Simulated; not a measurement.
Input file for the program: R-BLYP/def2-TZVPPD on NH3 (SMILES N) with ghost functions. Files ending in .json are basis or fitting sets from the Basis Set Exchange.

Input:
```yaml
crystal:
  periodic: [false, false, false]
  atoms:
    - {symbol: N, position_ang: [0.06952920, 0.16398241, -0.00728442]}
    - {symbol: H, position_ang: [-0.74419316, 0.64333838, 0.35970385]}
    - {symbol: H, position_ang: [0.03778779, -0.79277051, 0.32469213]}
    - {symbol: H, position_ang: [0.89048827, 0.60125531, 0.39447269]}
basis:
  gaussian:
    orbitals: def2-TZVPPD.json
    ghost_atoms:
      - {symbol: Si, position_ang: [-0.01190062, 0.03083122, 3.63675079]}
      - {symbol: H, position_ang: [1.22329435, 0.71851686, 3.19909309]}
      - {symbol: H, position_ang: [-0.04529144, -0.02329675, 5.11609402]}
      - {symbol: H, position_ang: [-0.03172463, -1.34628558, 3.09514002]}
      - {symbol: H, position_ang: [-1.19417226, 0.77375948, 3.14635750]}
hamiltonian:
  xc: {name: BLYP}
scf: {lower_state_search: off}
```

Output:

```
WARN dft: RAYON_NUM_THREADS=1 ignored (pool sized by the plan → 1); use --threads N
Functional definition: BLYP
these checks for a lower state are left out or cut short: stability, starts, cluster_reference, orbital_swaps, neighbouring_geometries, increment
integrals: 0.08 GiB planned
866 factors; their error is unknown
mean field: 0.71 GiB planned
mean field evaluation 1: about -1530.1463 eV, gradient 7.0e1 eV
mean field evaluation 2: about -1486.6673 eV, gradient 1.3e2 eV
mean field evaluation 4: about -1539.1586 eV, gradient 2.8e0 eV
mean field evaluation 8: about -1539.1707 eV, gradient 3.2e-2 eV
mean field -1539.17065347 eV, -56.5634782277 hartree, gradient 1.2e-6 eV, S^2 0.000000; 0 other end points of the search recorded, 0 dependent functions left out
reference -1539.17094646 eV, -56.5634889949 hartree; 5, 5 occupied and 199, 199 virtual orbitals, 866 factors
Total energy: -1539.17094646 eV, -56.5634889949 hartree
Checks for a lower state left out: stability, starts, cluster_reference, orbital_swaps, neighbouring_geometries, increment
```

The calculation finished and met its thresholds.

Cost: very roughly 0.7 core-seconds.
